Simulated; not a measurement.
The cluster C6H4⁺. The state is a doublet with charge 1. Geometry B3LYP-D4/def2-SVP, that of the neutral singlet; atoms count from 1.

Cartesian coordinates in Å:
```
C 0.0810 -0.1337 -1.1194
C -0.8874 -0.8274 -0.4118
C 0.8661 0.7235 -0.0621
C -0.7648 -0.4766 0.9543
C 1.1156 0.6952 -1.3920
C 0.2836 0.4511 1.1652
H -1.4032 -0.8742 1.7508
H 1.7536 1.0929 -2.1882
H -1.6187 -1.5226 -0.8249
H 0.5741 0.8717 2.1282
```

The structure comes from a short search, and lower isomers may exist.

(1) Estimate the Mulliken populations from the PBE0/def2-TZVP orbitals of the program.

(2) Where does the spin sit?

(3) And the Mayer bond orders between heavy atoms (over 0.3)?

Results:

(1) 
| atom | charge (e) | spin (α − β) |
| --- | --- | --- |
| C1 | 0.12 | 0.17 |
| C2 | -0.08 | 0.46 |
| C3 | 0.12 | 0.17 |
| C4 | 0.00 | -0.21 |
| C5 | 0.03 | -0.02 |
| C6 | -0.08 | 0.46 |
| H7 | 0.21 | 0.01 |
| H8 | 0.24 | 0.00 |
| H9 | 0.23 | -0.02 |
| H10 | 0.23 | -0.02 |
Mulliken values depend strongly on the basis.

(2) Summed by element: C 1.03, H -0.03, of 1 unpaired in all. Largest on single atoms: C6 0.46, C2 0.46, C4 -0.21.

(3) C1–C2 1.26 (1.39 Å); C1–C3 0.94 (1.57 Å); C1–C5 1.39 (1.35 Å); C2–C4 1.38 (1.42 Å); C3–C5 1.39 (1.35 Å); C3–C6 1.26 (1.39 Å); C4–C6 1.38 (1.42 Å).
